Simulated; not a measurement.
Task: a rigid torsion scan of C₃H₄O₂, SMILES C=COC=O, with the program, Python API. Give the script and its output. Settings (for the species named): r2scan0, cc-pVDZ basis, multiplicity 1.

```xyz
9

C     0.5480   -0.6741   -1.1609
C     0.5856   -0.7632    0.1534
O    -0.0587    0.0025    1.1466
C    -0.7861    1.0659    0.9192
O    -1.2210    1.5197   -0.1602
H    -0.1010    0.1495   -1.6559
H     1.0699   -1.3028   -1.8212
H     1.2316   -1.5103    0.6203
H    -1.1797    1.4664    1.9416
```

The script, `c3h4o2_torsion.py`:
```python
"""Energy of C3H4O2 as one group turns about a bond."""

import dft
from ase import Atoms

BASIS_SET = "cc-pVDZ"
XC = "r2scan0"
FORCE_TOL = 0.02


def main() -> None:
    atoms = Atoms(["C", "C", "O", "C", "O", "H", "H", "H", "H"], positions=[
        (0.548, -0.6741, -1.1609),
        (0.5856, -0.7632, 0.1534),
        (-0.0587, 0.0025, 1.1466),
        (-0.7861, 1.0659, 0.9192),
        (-1.221, 1.5197, -0.1602),
        (-0.101, 0.1495, -1.6559),
        (1.0699, -1.3028, -1.8212),
        (1.2316, -1.5103, 0.6203),
        (-1.1797, 1.4664, 1.9416),
    ])

    # relax first, so that the scan starts from a minimum
    first = (
        dft.Crystal.molecule_from_ase(atoms).calculation()
        .basis(gaussian=BASIS_SET)
        .functional(XC)
        .relax(force_tolerance=FORCE_TOL, max_steps=80)
    )
    atoms.positions = first.run(threads=1).report["positions_ang"]

    start = atoms.get_dihedral(0, 1, 2, 3)
    energies = {}
    for turn in range(0, 360, 30):
        turned = atoms.copy()
        turned.set_dihedral(0, 1, 2, 3, start + turn, indices=[2, 3, 4, 8])
        model = dft.Crystal.molecule_from_ase(turned).calculation()
        model = model.basis(gaussian=BASIS_SET)
        model = model.functional(XC)
        energies[round((start + turn) % 360)] = model.run(threads=1).report["free_energy_ev"]
    floor = min(energies.values())
    print("dihedral C0-C1-O2-C3 (deg)   E - E(min) (kcal/mol)")
    for angle, e in sorted(energies.items()):
        print(f"{angle:8d} {23.060548 * (e - floor):14.3f}  " + "#" * int(30 * (e - floor) / max(max(energies.values()) - floor, 1e-9)))


if __name__ == "__main__":
    main()
```

```console
$ python c3h4o2_torsion.py
dihedral C0-C1-O2-C3 (deg)   E - E(min) (kcal/mol)
      30          1.104  ######
      60          3.518  #####################
      90          4.826  ##############################
     120          4.158  #########################
     150          2.433  ###############
     180          1.479  #########
     210          2.418  ###############
     240          4.141  #########################
     270          4.822  #############################
     300          3.524  #####################
     330          1.106  ######
     360          0.000
```

The scan is rigid and the energies are electronic, in a modest basis. With rigid groups the curve can differ much from the relaxed path, the start wasn't checked as a minimum of this torsion, and equivalent turns needn't return to the same energy. Hardware and time: 90 s on 1 thread of Arm Neoverse V2 (shared host), peak memory 0.26 GiB.
